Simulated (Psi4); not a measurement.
**C3H2N (SMILES C#CC=[N]) at U-revPBE/aug-cc-pVDZ**

Aim: the vertical doublet–quartet gap of C3H2N at U-revPBE/aug-cc-pVDZ, from 2 runs. 

The calculation is run with Psi4 1.11.

1 further run of the same task is left out (set aside as unsound or not needed).

### Step 1. The system as given

C3H2N has 6 atoms, charge 0, and is taken as a doublet. As SMILES, `C#CC=[N]`. The coordinates come from a GFN2-xTB relaxation.

Bond lengths: C1–C2 1.200 Å, C2–C3 1.424 Å, C3–N4 1.226 Å, C1–H5 1.050 Å, C3–H6 1.105 Å. Angles: C1–C2–C3 179.0°, C2–C3–N4 128.6°, C2–C1–H5 179.3°, C2–C3–H6 111.3°, N4–C3–H6 120.1°.

### Step 2. Energy and gradient at U-revPBE/aug-cc-pVDZ

The input, calc.inp:

```
memory 1.6 GB

molecule {
  0 2
  C      1.037570    -0.555660    -0.979260
  C      0.219620    -0.118800    -0.217820
  C     -0.744390     0.382350     0.702250
  N     -1.463420    -0.243910     1.472710
  H      1.746480    -0.949390    -1.646080
  H     -0.795850     1.485420     0.668190
  units angstrom
  symmetry c1
  no_reorient
  no_com
}

set reference uks
set puream true
set e_convergence 1e-09
set d_convergence 1e-08
set scf_type pk
set dft_radial_points 99
set dft_spherical_points 590
set maxiter 200

E, wfn = gradient("revpbe/aug-cc-pVDZ", return_wfn=True)
oeprop(wfn, "QUADRUPOLE", "DIPOLE", "LOWDIN_CHARGES")
```

The run is started by

```console
$ psi4 -i calc.inp -o calc.out -n 1
```

calc.out, cut to the lines that bear on the results:

```text
[...]
  Running in c1 symmetry.
[...]
  Nuclear repulsion =   83.731757509913436
[...]
  Multiplicity = 2
[...]
  Nalpha       = 14
  Nbeta        = 13
[...]
    Number of basis functions: 110
[...]
   @UKS iter   1:  -169.77290522196907   -3.73383e-01   6.50700e-03 ADIIS/DIIS
[...]
   @UKS iter  15:  -170.09985658929946   -9.54969e-12   7.22096e-09 DIIS
[...]
   @S^2 Observed:                7.589146274E-01
[...]
    Orbital Energies [Eh]
    ---------------------
    Alpha Occupied:
       1A    -14.055871     2A     -9.981393     3A     -9.945369
       4A     -9.938238     5A     -0.871829     6A     -0.720303
       7A     -0.609165     8A     -0.503999     9A     -0.469836
      10A     -0.359185    11A     -0.352628    12A     -0.276376
      13A     -0.272136    14A     -0.238963
    Alpha Virtual:
      15A     -0.094567    16A     -0.029962    17A     -0.013437
      18A      0.000588    19A      0.024458    20A      0.025608
      21A      0.034586    22A      0.055396    23A      0.067648
      24A      0.078585    25A      0.082150    26A      0.088277
[...]
  @UKS Final Energy:  -170.09985658929946
   => Energetics <=
    Nuclear Repulsion Energy =             83.7317575099134359
    One-Electron Energy =                -393.6419730139641615
    Two-Electron Energy =                 163.5750283911747829
    DFT Exchange-Correlation Energy =     -23.7646694764235384
    Empirical Dispersion Energy =           0.0000000000000000
    VV10 Nonlocal Energy =                  0.0000000000000000
    Total Energy =                       -170.0998565892994634
[...]
  -Total Gradient:
     Atom            X                  Y                   Z
    ------   -----------------  -----------------  -----------------
       1       -0.021833774770     0.010954225804     0.020605819154
       2        0.026705327401    -0.005542702130    -0.025766910642
       3       -0.036040017241    -0.038123462477     0.038969208274
       4        0.041059012522     0.036860272012    -0.043900272914
       5       -0.015120235626     0.007633337043     0.014231009925
       6        0.005230464754    -0.011783751853    -0.004139476729
[...]
 Multipole Moments:
 ------------------------------------------------------------------------------------
     Multipole            Electronic (a.u.)      Nuclear  (a.u.)        Total (a.u.)
 ------------------------------------------------------------------------------------
 L = 1.  Multiply by 2.5417464519 to convert [e a0] to [Debye]
 Dipole X            :         12.3949000          -11.7475014            0.6473987
 Dipole Y            :          5.9290900           -5.5255592            0.4035308
 Dipole Z            :        -12.6966501           12.0226266           -0.6740235
 Magnitude           :                                                    1.0179734
 L = 2.  Multiply by 1.3450342976 to convert [e a0^2] to [Debye ang]
 Quadrupole XX       :       -120.5292956          102.6615496          -17.8677461
 Quadrupole XY       :         17.8948734          -20.2305460           -2.3356726
[...]
```

Wall time 48 s (1 thread of Intel Xeon Platinum 8488C (Sapphire Rapids), shared host); peak memory 0.55 GiB.

### Step 3. The quartet

The input, calc.inp:

```
memory 1.6 GB

molecule m {
  0 4
  C      1.96072314    -1.05004522    -1.85053320
  C      0.41502165    -0.22449946    -0.41162014
  C     -1.40669323     0.72253678     1.32706017
  N     -2.76546301    -0.46092310     2.78301856
  H      3.30036888    -1.79408709    -3.11064038
  H     -1.50393854     2.80703698     1.26269610
  units bohr
  symmetry c1
}

set basis aug-cc-pVDZ
set reference uks
set puream true
set e_convergence 1e-09
set d_convergence 1e-08
set scf_type pk
set dft_radial_points 99
set dft_spherical_points 590
set maxiter 200

result, w = gradient("revpbe", return_wfn=True)
oeprop(w, "MAYER_INDICES", "WIBERG_LOWDIN_INDICES", "MULLIKEN_CHARGES")
print_variables()
```

The run is started by

```console
$ psi4 -i calc.inp -o calc.out -n 1
```

calc.out, cut to the lines that bear on the results:

```text
[...]
  Running in c1 symmetry.
[...]
  Nuclear repulsion =   83.731757524852412
[...]
  Multiplicity = 4
[...]
  Nalpha       = 15
  Nbeta        = 12
[...]
    Number of basis functions: 110
[...]
   @UKS iter   1:  -169.64229338278855   -2.42771e-01   6.31496e-03 DIIS/ADIIS
[...]
   @UKS iter  15:  -169.95316885290001   -2.10321e-12   8.24453e-09 DIIS
[...]
   @S^2 Observed:                3.756983985E+00
[...]
  @UKS Final Energy:  -169.95316885290001
   => Energetics <=
    Nuclear Repulsion Energy =             83.7317575248524122
    One-Electron Energy =                -393.3521831616883446
    Two-Electron Energy =                 163.4669727228946101
    DFT Exchange-Correlation Energy =     -23.7997159389586876
    Empirical Dispersion Energy =           0.0000000000000000
    VV10 Nonlocal Energy =                  0.0000000000000000
    Total Energy =                       -169.9531688529000064
[...]
 Multipole Moments:
 ------------------------------------------------------------------------------------
     Multipole            Electronic (a.u.)      Nuclear  (a.u.)        Total (a.u.)
 ------------------------------------------------------------------------------------
 L = 1.  Multiply by 2.5417464519 to convert [e a0] to [Debye]
 Dipole X            :         -0.5929356            1.3769782            0.7840426
 Dipole Y            :         -0.4416796            0.7328428            0.2911633
 Dipole Z            :          0.6140272           -1.4140138           -0.7999866
 Magnitude           :                                                    1.1573579
[...]
  -Total Gradient:
     Atom            X                  Y                   Z
    ------   -----------------  -----------------  -----------------
       1       -0.097241591344     0.052821959713     0.090229185797
       2        0.140106772251    -0.069951349942    -0.131717602781
       3       -0.146970233813    -0.085190578431     0.153580290532
       4        0.115877070852     0.104265892202    -0.124223291420
       5       -0.014457692686     0.007405853491     0.013860782411
       6        0.002686526079    -0.009353734513    -0.001729992614
[...]
```

It took 49 s on 1 thread of Intel Xeon Platinum 8488C (Sapphire Rapids), shared host; peak memory 0.55 GiB.

### Step 4. Results

Level: U-revPBE/aug-cc-pVDZ.

| quantity | value |
| --- | --- |
| doublet: total energy | -170.09986 Eh |
| doublet: dipole moment | 2.59 D |
| doublet: HOMO energy (highest over α and β) | -6.50 eV |
| doublet: LUMO energy (lowest over α and β) | -4.10 eV |
| doublet: ⟨S²⟩ | 0.759 |
| doublet: largest force on an atom | 3.626 eV/Å |
| quartet: total energy | -169.95317 Eh |
| quartet: dipole moment | 2.94 D |
| quartet: HOMO energy (highest over α and β) | -3.36 eV |
| quartet: ⟨S²⟩ | 3.757 |
| quartet: largest force on an atom | 11.776 eV/Å |
| vertical energy of the quartet above the doublet | 3.992 eV |

**Reading.** At this shape the quartet lies 3.99 eV (92 kcal/mol) above the doublet. The largest force (doublet) is 3.63 eV/Å: the shape isn't a stationary point for this species at this level.
